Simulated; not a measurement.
# Nudged elastic band run: C$_{2}$H$_{7}$NO

input.yaml

```yaml
crystal:
  periodic: [false, false, false]
  atoms:
    - { symbol: "N", position_ang: [-0.769829, 1.463042, -0.21834] }
    - { symbol: C, position_ang: [-0.496407, 0.186826, 0.428819] }
    - { symbol: C, position_ang: [0.51009, -0.5967, -0.392044] }
    - { symbol: O, position_ang: [0.765157, -1.809687, 0.284133] }
    - { symbol: H, position_ang: [0.024573, 2.086332, -0.097221] }
    - { symbol: H, position_ang: [-1.555185, 1.91864, 0.236469] }
    - { symbol: H, position_ang: [-0.119091, 0.258984, 1.463577] }
    - { symbol: H, position_ang: [-1.426638, -0.39063, 0.470431] }
    - { symbol: H, position_ang: [1.43132, 0.001228, -0.508649] }
    - { symbol: H, position_ang: [0.09584, -0.758108, -1.398594] }
    - { symbol: H, position_ang: [1.36537, -2.332827, -0.260479] }
basis:
  gaussian: { orbitals: "6-31G*" }
hamiltonian:
  xc: pbe0
neb:
  order_check: false
  images: 5
  f_tol: 0.05
  max_iterations: 60
  final_atoms:
    - { symbol: "N", position_ang: [-0.83993199, 1.54352462, 0.18540612] }
    - { symbol: C, position_ang: [-0.47512608, 0.19800636, 0.59737193] }
    - { symbol: C, position_ang: [0.45559483, -0.53953972, -0.35627349] }
    - { symbol: O, position_ang: [0.71071636, -1.81996811, 0.17783385] }
    - { symbol: H, position_ang: [-0.00576313, 2.11412388, 0.07356305] }
    - { symbol: H, position_ang: [-1.29635294, 1.51984849, -0.72286537] }
    - { symbol: H, position_ang: [-0.00058277, 0.24652252, 1.58457718] }
    - { symbol: H, position_ang: [-1.39013341, -0.39273213, 0.72292564] }
    - { symbol: H, position_ang: [1.38546386, 0.04404485, -0.47753484] }
    - { symbol: H, position_ang: [-0.02024312, -0.60038275, -1.35118461] }
    - { symbol: H, position_ang: [1.3015584, -2.28634802, -0.42571745] }
  initial_path:
    images:
      - { positions_ang: [[-0.769829, 1.463042, -0.21834], [-0.496407, 0.186826, 0.428819], [0.51009, -0.5967, -0.392044], [0.765157, -1.809687, 0.284133], [0.024573, 2.086332, -0.097221], [-1.555185, 1.91864, 0.236469], [-0.119091, 0.258984, 1.463577], [-1.426638, -0.39063, 0.470431], [1.43132, 0.001228, -0.508649], [0.09584, -0.758108, -1.398594], [1.36537, -2.332827, -0.260479]] }
      - { positions_ang: [[-0.75172859, 1.48995973, -0.14323275], [-0.51044597, 0.19709028, 0.44690891], [0.506836, -0.58505804, -0.37426244], [0.76703598, -1.82846617, 0.26397982], [0.05354208, 2.05996181, -0.19228456], [-1.59641395, 1.90503796, 0.19684139], [-0.12916481, 0.2586257, 1.49238825], [-1.42790203, -0.38694788, 0.48950585], [1.43236842, -0.00283722, -0.46991627], [0.10428073, -0.74139414, -1.39548745], [1.37679213, -2.33887202, -0.30633874]] }
      - { positions_ang: [[-0.73362818, 1.51687747, -0.0681255], [-0.52448494, 0.20735455, 0.46499881], [0.50358201, -0.57341608, -0.35648087], [0.76891496, -1.84724534, 0.24382665], [0.08251116, 2.03359161, -0.28734813], [-1.63764289, 1.89143592, 0.15721377], [-0.13923861, 0.25826739, 1.52119949], [-1.42916607, -0.38326577, 0.5085807], [1.43341683, -0.00690244, -0.43118355], [0.11272146, -0.72468027, -1.3923809], [1.38821427, -2.34491704, -0.35219848]] }
      - { positions_ang: [[-0.71552777, 1.5437952, 0.00698175], [-0.53852392, 0.21761883, 0.48308872], [0.50032801, -0.56177412, -0.33869931], [0.77079394, -1.86602452, 0.22367347], [0.11148024, 2.00722142, -0.38241169], [-1.67887184, 1.87783389, 0.11758616], [-0.14931242, 0.25790909, 1.55001074], [-1.4304301, -0.37958365, 0.52765555], [1.43446525, -0.01096766, -0.39245082], [0.12116219, -0.70796641, -1.38927435], [1.3996364, -2.35096206, -0.39805822]] }
      - { positions_ang: [[-0.75699584, 1.54370501, 0.06645654], [-0.5173913, 0.21108134, 0.52118312], [0.48541695, -0.55436265, -0.34455737], [0.75076808, -1.85067238, 0.2083936], [0.07239912, 2.04285557, -0.23042011], [-1.55136554, 1.75850542, -0.16256435], [-0.09973587, 0.25411357, 1.56153288], [-1.41699787, -0.38396648, 0.59274558], [1.41813145, 0.00736985, -0.42081216], [0.07402709, -0.67210519, -1.37657777], [1.36694374, -2.32942404, -0.40727796]] }
      - { positions_ang: [[-0.79846392, 1.54361481, 0.12593133], [-0.49625869, 0.20454385, 0.55927753], [0.47050589, -0.54695119, -0.35041543], [0.73074222, -1.83532025, 0.19311373], [0.03331799, 2.07848973, -0.07842853], [-1.42385924, 1.63917696, -0.44271486], [-0.05015932, 0.25031804, 1.57305503], [-1.40356564, -0.38834931, 0.65783561], [1.40179765, 0.02570735, -0.4491735], [0.02689199, -0.63624397, -1.36388119], [1.33425107, -2.30788603, -0.41649771]] }
      - { positions_ang: [[-0.83993199, 1.54352462, 0.18540612], [-0.47512608, 0.19800636, 0.59737193], [0.45559483, -0.53953972, -0.35627349], [0.71071636, -1.81996811, 0.17783385], [-0.00576313, 2.11412388, 0.07356305], [-1.29635294, 1.51984849, -0.72286537], [-0.00058277, 0.24652252, 1.58457718], [-1.39013341, -0.39273213, 0.72292564], [1.38546386, 0.04404485, -0.47753484], [-0.02024312, -0.60038275, -1.35118461], [1.3015584, -2.28634802, -0.42571745]] }
```

Run as:

```bash
$ dft run input.yaml --threads 1 --pin off --max-ram 2048MiB --backend cpu --events-out ev --progress --plain --runs-dir out
```

Output, in part (warnings, iteration lines, the closing report on the highest movable image, with atoms numbered from 0):

```
NEB end point (image 0): max|allowed force component| = 1.103e-2 eV/Å (the criterion of neb.relax_end_points is 1.000e-2)
NEB end point (image 6): max|allowed force component| = 1.318e-2 eV/Å (the criterion of neb.relax_end_points is 1.000e-2)
NEB iter   1: max|band force component| = 1.106e1 eV/Å  barrier→ = 1.0916 eV  barrier← = 1.1026 eV  Δτ_max = 0.2000 Å  (168 SCF iters)
NEB iter   2: max|band force component| = 1.210e0 eV/Å  barrier→ = 0.3123 eV  barrier← = 0.3234 eV  Δτ_max = 0.1729 Å  (129 SCF iters)
NEB iter   3: max|band force component| = 1.016e0 eV/Å  barrier→ = 0.2339 eV  barrier← = 0.2450 eV  Δτ_max = 0.1134 Å  (126 SCF iters)
NEB iter   4: max|band force component| = 3.668e-1 eV/Å  barrier→ = 0.2036 eV  barrier← = 0.2146 eV  CI = image 3  Δτ_max = 0.1015 Å  (122 SCF iters)
NEB iter   5: max|band force component| = 3.766e-1 eV/Å  barrier→ = 0.2196 eV  barrier← = 0.2306 eV  CI = image 3  Δτ_max = 0.0513 Å  (123 SCF iters)
NEB iter   6: max|band force component| = 9.548e-2 eV/Å  barrier→ = 0.2161 eV  barrier← = 0.2271 eV  CI = image 3  Δτ_max = 0.1021 Å  (114 SCF iters)
NEB iter   7: max|band force component| = 9.314e-2 eV/Å  barrier→ = 0.2093 eV  barrier← = 0.2204 eV  CI = image 3  Δτ_max = 0.1024 Å  (119 SCF iters)
NEB iter   8: max|band force component| = 9.132e-2 eV/Å  barrier→ = 0.2048 eV  barrier← = 0.2158 eV  CI = image 3  Δτ_max = 0.0952 Å  (117 SCF iters)
NEB iter   9: max|band force component| = 1.419e-1 eV/Å  barrier→ = 0.2030 eV  barrier← = 0.2140 eV  CI = image 3  Δτ_max = 0.0389 Å  (116 SCF iters)
NEB iter  10: max|band force component| = 5.276e-2 eV/Å  barrier→ = 0.2020 eV  barrier← = 0.2131 eV  CI = image 3  Δτ_max = 0.0405 Å  (115 SCF iters)
NEB iter  11: max|band force component| = 4.090e-2 eV/Å  barrier→ = 0.2017 eV  barrier← = 0.2128 eV  CI = image 3  Δτ_max = 0.0000 Å  (239 SCF iters)
Total energy: -5717.71921953 eV, -210.1223057085 hartree
Atom 0 at    -0.716900     1.514820     0.018868 Å, force     0.032920    -0.041851     0.007831 eV/Å
Atom 1 at    -0.414659     0.212710     0.525870 Å, force    -0.035698    -0.011051     0.009417 eV/Å
Atom 2 at     0.488257    -0.607273    -0.390191 Å, force     0.031468     0.014596    -0.021325 eV/Å
Atom 3 at     0.707654    -1.863327     0.219842 Å, force    -0.018612     0.022459     0.006796 eV/Å
Atom 4 at    -0.147747     2.306064     0.250299 Å, force    -0.005676     0.003786    -0.003302 eV/Å
Atom 5 at    -1.534610     1.680185    -0.535568 Å, force     0.000352    -0.000190     0.001556 eV/Å
Atom 6 at     0.069796     0.285357     1.508582 Å, force     0.001620     0.006624     0.000327 eV/Å
Atom 7 at    -1.338634    -0.356914     0.690578 Å, force    -0.009344     0.005453     0.007650 eV/Å
Atom 8 at     1.430470    -0.056142    -0.546269 Å, force     0.007171    -0.002910    -0.007221 eV/Å
Atom 9 at     0.002247    -0.706743    -1.374931 Å, force    -0.002697    -0.003092     0.000020 eV/Å
Atom 10 at     1.279326    -2.381637    -0.358978 Å, force    -0.001505     0.006177    -0.001750 eV/Å
Dipole moment:     0.087379     0.169403    -0.284981 e Å
```

It converged. A vibrational analysis at the climbing image gives one clearly imaginary mode, 688i cm⁻¹: a first-order saddle point.

Final band (atoms are numbered from 1 in the order of the input):

| image | path coordinate (Å) | energy (eV) | height of N1 over the plane of its neighbours (Å) |
| --- | --- | --- | --- |
| 0 | 0.00 | 0.000 | -0.39 |
| 1 | 0.41 | 0.019 | -0.38 |
| 2 | 0.83 | 0.049 | -0.36 |
| 3 | 1.24 | 0.202 | -0.02 |
| 4 | 1.46 | 0.106 | 0.20 |
| 5 | 1.67 | 0.009 | 0.34 |
| 6 | 1.88 | -0.011 | 0.39 |

The run took 2.1 min on 1 thread of Intel(R) Xeon(R) Platinum 8488C (Sapphire Rapids) (shared host), peak memory 0.16 GiB.
